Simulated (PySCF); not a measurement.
**revPBE/aug-cc-pVDZ run of Si2H6 (disilane)**

Aim: the vertical singlet–triplet gap of Si2H6 (disilane) at revPBE/aug-cc-pVDZ, from 2 runs. Input form: a Python script.

The calculation is run with PySCF 2.14.0.

1 further run of the same task is left out (set aside as unsound or not needed).

## Step 1: The system as given

Si2H6: 8 atoms, total charge 0, spin state singlet. SMILES: `[SiH3][SiH3]`. Geometry: relaxed at PBE0-D4/def2-TZVP.

Bond lengths: Si1–Si2 2.338 Å, Si1–H3 1.488 Å, Si1–H4 1.488 Å, Si1–H5 1.488 Å, Si2–H6 1.488 Å, Si2–H7 1.488 Å, Si2–H8 1.488 Å. Some angles: Si1–Si2–H6 110.3°, Si1–Si2–H7 110.3°, Si1–Si2–H8 110.3°, Si2–Si1–H3 110.3°, Si2–Si1–H4 110.3°, Si2–Si1–H5 110.3°, H6–Si2–H7 108.7°, H6–Si2–H8 108.7°, H7–Si2–H8 108.7°, H3–Si1–H4 108.7°.

## Step 2: The energy at revPBE/aug-cc-pVDZ

calc.py reads:

```python
from pyscf import gto, dft

molecule = gto.Mole()
molecule.atom = '''
Si      -0.340500       0.490200      -1.004900
Si       0.363500      -0.504400       0.991000
H        0.833900       0.948200      -1.794900
H       -1.112900      -0.483900      -1.821900
H       -1.208000       1.664100      -0.717900
H        1.139000       0.468600       1.806300
H        1.228100      -1.680500       0.704000
H       -0.811000      -0.959200       1.782600
'''
molecule.basis = 'aug-cc-pvdz'
molecule.max_memory = 1860
molecule.verbose = 3
molecule.build()

mf = dft.RKS(molecule, xc='revpbe')
mf.grids.level = 5
mf.conv_tol = 1e-10
mf.kernel()
if not mf.converged:
    mf = mf.newton().run(mf.mo_coeff, mf.mo_occ)

e_tot = mf.e_tot
print(f'total energy: {e_tot:.8f} hartree')
```

Launch:

```bash
$ OMP_NUM_THREADS=1 python calc.py
```

Standard output:

```text
converged SCF energy = -582.445645103456
total energy: -582.44564510 hartree
```

Wall time 15 s (1 thread of Arm Neoverse V2, shared host); peak memory 0.56 GiB.

## Step 3: The triplet at the same level

run.py reads:

```python
from pyscf import gto, dft

molecule = gto.M(
    atom='''
Si    -0.643452     0.926344    -1.898986
Si     0.686915    -0.953178     1.872719
H      1.575843     1.791838    -3.391869
H     -2.103076    -0.914438    -3.442892
H     -2.282789     3.144693    -1.356634
H      2.152398     0.885526     3.413412
H      2.320773    -3.175685     1.330367
H     -1.532568    -1.812625     3.368626
''',
    unit='bohr',
    verbose=4,
    basis='aug-cc-pvdz',
    spin=2,
    max_memory=1860,
)

myscf = dft.UKS(molecule, xc='revpbe')
myscf.grids.level = 5
myscf.conv_tol = 1e-10
myscf.kernel()
if not myscf.converged:
    myscf = myscf.newton().run(myscf.mo_coeff, myscf.mo_occ)

etot = myscf.e_tot
print(f'total energy: {etot:.8f} hartree')
```

Launch:

```bash
$ OMP_NUM_THREADS=1 python run.py
```

Standard output:

```text
PySCF version 2.14.0

[INPUT] num. atoms = 8
[INPUT] num. electrons = 34
[INPUT] charge = 0
[INPUT] spin (= nelec alpha-beta = 2S) = 2
[INPUT] symmetry False subgroup None
[INPUT] Mole.unit = bohr
[INPUT] Symbol           X                Y                Z      unit          X                Y                Z       unit  Magmom
[INPUT]  1 Si    -0.340500134721   0.490200134272  -1.004900115056 AA   -0.643452000000   0.926344000000  -1.898986000000 Bohr   0.0
[INPUT]  2 Si     0.363499763839  -0.504400075550   0.991000217257 AA    0.686915000000  -0.953178000000   1.872719000000 Bohr   0.0
[INPUT]  3 H      0.833900203588   0.948199835260  -1.794899777226 AA    1.575843000000   1.791838000000  -3.391869000000 Bohr   0.0
[INPUT]  4 H     -1.112899892033  -0.483899750399  -1.821899986059 AA   -2.103076000000  -0.914438000000  -3.442892000000 Bohr   0.0
[INPUT]  5 H     -1.207999916139   1.664099870940  -0.717899796359 AA   -2.282789000000   3.144693000000  -1.356634000000 Bohr   0.0
[INPUT]  6 H      1.138999970430   0.468600178877   1.806299841881 AA    2.152398000000   0.885526000000   3.413412000000 Bohr   0.0
[INPUT]  7 H      1.228100183318  -1.680500131060   0.703999898560 AA    2.320773000000  -3.175685000000   1.330367000000 Bohr   0.0
[INPUT]  8 H     -0.811000059785  -0.959199841944   1.782600111313 AA   -1.532568000000  -1.812625000000   3.368626000000 Bohr   0.0

nuclear repulsion = 90.7730757913229
number of shells = 46
number of NR pGTOs = 166
number of NR cGTOs = 108
basis = aug-cc-pvdz
ecp = {}

******** <class 'pyscf.dft.uks.UKS'> ********
method = UKS
initial guess = minao
damping factor = 0
level_shift factor = 0
DIIS = <class 'pyscf.scf.diis.CDIIS'>
diis_start_cycle = 1
diis_space = 8
diis_damp = 0
SCF conv_tol = 1e-10
SCF conv_tol_grad = None
SCF max_cycles = 50
direct_scf = True
direct_scf_tol = 1e-13
number electrons alpha = 18  beta = 16
[... 19 lines left out ...]
[... the frontier-level lines of each cycle are left out ...]
[... 3 lines left out ...]
[... 5 lines left out ...]
[... 5 lines left out ...]
[... 5 lines left out ...]
[... 5 lines left out ...]
[... 5 lines left out ...]
[... 5 lines left out ...]
[... 5 lines left out ...]
[... 5 lines left out ...]
[... 5 lines left out ...]
[... 5 lines left out ...]
[... 5 lines left out ...]
[... 5 lines left out ...]

cycle= 13 E= -582.213900912994  delta_E= -2.46e-06  |g|= 0.000293  |ddm|= 0.113


cycle= 14 E= -582.2138999705  delta_E= 9.42e-07  |g|= 0.000264  |ddm|= 0.0501


cycle= 15 E= -582.213902831207  delta_E= -2.86e-06  |g|= 0.000787  |ddm|= 0.325


cycle= 16 E= -582.213903327038  delta_E= -4.96e-07  |g|= 0.000482  |ddm|= 0.0421


cycle= 17 E= -582.213903680094  delta_E= -3.53e-07  |g|= 0.000288  |ddm|= 0.0564


cycle= 18 E= -582.213903811518  delta_E= -1.31e-07  |g|= 2.32e-05  |ddm|= 0.00308


cycle= 19 E= -582.213903812725  delta_E= -1.21e-09  |g|= 6.06e-06  |ddm|= 0.00205


cycle= 20 E= -582.213903812818  delta_E= -9.33e-11  |g|= 4.04e-06  |ddm|= 0.003


Extra cycle  E= -582.213903812788  delta_E= 3.07e-11  |g|= 6.46e-06  |ddm|= 7.34e-05
converged SCF energy = -582.213903812788  <S^2> = 2.0047432  2S+1 = 3.0031605
total energy: -582.21390381 hartree
```

Wall time 56 s (1 thread of Arm Neoverse V2, shared host); peak memory 0.58 GiB.

## Step 4: Summary of results

Level: revPBE/aug-cc-pVDZ.

```
                                        quantity          value
                           singlet: total energy  -582.44565 Eh
                          singlet: dipole moment         0.00 D
                            singlet: HOMO energy       -7.25 eV
                            singlet: LUMO energy       -0.62 eV
                          singlet: HOMO–LUMO gap        6.63 eV
                           triplet: total energy  -582.21390 Eh
                          triplet: dipole moment         0.00 D
     triplet: HOMO energy (highest over α and β)       -1.43 eV
                                   triplet: ⟨S²⟩          2.005
vertical energy of the triplet above the singlet       6.306 eV
```

In words: At this shape the triplet lies 6.31 eV (145 kcal/mol) above the singlet. Mulliken charges (singlet) run from -0.98 on Si1 to +0.33 on H4; in a basis this large or diffuse they mean little. Mulliken charges (triplet) run from -1.09 on Si1 to +0.37 on H3; in a basis this large or diffuse they mean little.
